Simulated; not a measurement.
The gradient vanishes at this geometry of PH3 (point group D3h).

```xyz
4

P     -0.0001     0.0000     0.0000
H     -0.6852     0.0000     1.1869
H     -0.6852     0.0000    -1.1869
H      1.3704     0.0000     0.0000
```
Charge 0, spin multiplicity 1.

**Question.** A frequency calculation with Hartree-Fock/def2-TZVP, restricted follows. What does it show?

**Answer.** First-order saddle, 1244i cm⁻¹. Vibrational wavenumbers (cm⁻¹): 1244i, 1119, 1119, 2716, 2788, 2788. The lowest imaginary mode moves mainly H2, H3, H4. Stepping along it and relaxing lowers the energy by 36.4 kcal/mol: the bonds are kept, in a shape that is pyramidal, angles summing to 286° (that point against this one: sorted bond angles differing by up to 25°), and the point group is then C3v (minimum).
